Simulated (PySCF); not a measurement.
One of the candidates below gave these computed data.

All candidates are C4H5NO.

| technique | computed result |
| --- | --- |
| Couplings | largest of the computed one-bond spin–spin couplings (means over like bonds): 13C–1H +208.9, 13C–1H +193.7, 13C–1H +134.7 (×3), 13C–13C +76.8, 13C–13C +55.1, 13C–13C +54.1, 17O–15N -44.4, 17O–13C +36.7 Hz [B3LYP/pcJ-1, spin–dipole term left out for some pairs] |
| Rotational structure | rotational constants A, B, C: 9.285, 3.419, 2.539 GHz [PBE0-D3(BJ)/def2-SVP] |
| UV, strongest line | among the 10 lowest singlet transitions: S7 at 8.29 eV (149 nm, f = 0.437) [TDDFT CAM-B3LYP/def2-SVPD] |
| Polarisability | 54.3 au [CAM-B3LYP/def2-SVPD] |
| Triplet | lowest triplet excitation (Tamm–Dancoff): 4.26 eV [TDA CAM-B3LYP/def2-SVPD] |
| 13C NMR | chemical shifts (computed TMS as zero) by class: 151.6 (1 C), 146.0 (1 C), 114.9 (1 C), 8.3 (1 C) ppm [GIAO KT2/pcSseg-2] |

The electronic properties come from PySCF, for the isolated species, density fitting. Levels stand in brackets. Geometry: PBE0-D3(BJ)/def2-SVP; no solvent, vibrations or thermal averaging. NMR classes are plain means over equivalent atoms (diastereotopic ones count apart unless rotation or inversion swaps them), as if these changed places fast.

**Question.** Which candidate is it?
A. `N#C[C@H]1CCO1`
B. `C[C@@]1(C#N)CO1`
C. `N#CCCC=O`
D. `Cc1cnoc1`

**Answer.** D. It is `Cc1cnoc1`. Numbering: `[CH3:1][c:2]1[cH:3][n:4][o:5][cH:6]1`. Its formula, C4H5NO, gives 3 degrees of unsaturation: 1 ring and 2 π bonds in the structure found (Kekulé form). 4 carbons fall into 4 classes; from least to most shielded: aromatic CH next to a ring oxygen [C6] (151.6 ppm), aromatic CH next to a ring nitrogen [C3] (146.0 ppm), substituted aromatic carbon [C2] (114.9 ppm), benzylic-type carbon [C1] (8.3 ppm). The couplings run between: +208.9 Hz, aromatic CH next to a ring oxygen [C6] and its hydrogen; +193.7 Hz, aromatic CH next to a ring nitrogen [C3] and its hydrogen; +134.7 Hz, benzylic-type carbon [C1] and its hydrogen (with 2 like pairs); +76.8 Hz, substituted aromatic carbon [C2] and aromatic CH next to a ring oxygen [C6]; +55.1 Hz, benzylic-type carbon [C1] and substituted aromatic carbon [C2]; +54.1 Hz, substituted aromatic carbon [C2] and aromatic CH next to a ring nitrogen [C3]; -44.4 Hz, ring oxygen [O5] and pyridine-type nitrogen [N4]; +36.7 Hz, ring oxygen [O5] and aromatic CH next to a ring oxygen [C6]. The optimised geometry has point group Cs and is an asymmetric top.

The others, at the same levels:
- `C[C@@]1(C#N)CO1` fails: its computed 13C shifts are 116.5 (1 C), 55.6 (1 C), 44.9 (1 C), 23.1 (1 C) ppm, lowest triplet excitation (Tamm–Dancoff) is 6.01 eV (against 4.26 eV) and strongest line among the 10 lowest singlet transitions is S9 at 8.97 eV (138 nm, f = 0.090) (against S7 at 8.29 eV).
- `N#C[C@H]1CCO1` fails: its computed 13C shifts are 117.1 (1 C), 75.1 (1 C), 72.0 (1 C), 30.4 (1 C) ppm, lowest triplet excitation (Tamm–Dancoff) is 6.04 eV (against 4.26 eV) and strongest line among the 10 lowest singlet transitions is S10 at 8.84 eV (140 nm, f = 0.020) (against S7 at 8.29 eV).
- `N#CCCC=O` fails: its computed lowest triplet excitation (Tamm–Dancoff) is 3.80 eV (against 4.26 eV), rotational constant A is 16.154 GHz (against 9.285 GHz) and smallest rotational constant is 1.500 GHz (against 2.539 GHz).

Each candidate is one conformer, not necessarily the lowest. Dipoles, sizes and rotational constants follow the conformer. The torsions of the flexible species, by atom-mapped SMILES:
- `[N:1]#[C:2][CH2:3][CH2:4][CH:5]=[O:6]`: C2–C3–C4–C5 180°, C3–C4–C5–O6 0°

Wall times with 11 atoms in the input: PBE0-D3(BJ)/def2-SVP geometry optimisation (2 runs), 20 to 28 s each; B3LYP/pcJ-1 indirect spin-spin coupling, 40 s; KT2/pcSseg-2 NMR shielding (3 runs), 47 s to 1.9 min each; TDDFT CAM-B3LYP/def2-SVPD (4 runs), 63 s to 3.4 min each. They ran on one thread (processor not recorded). Each time covers all that its run computed.
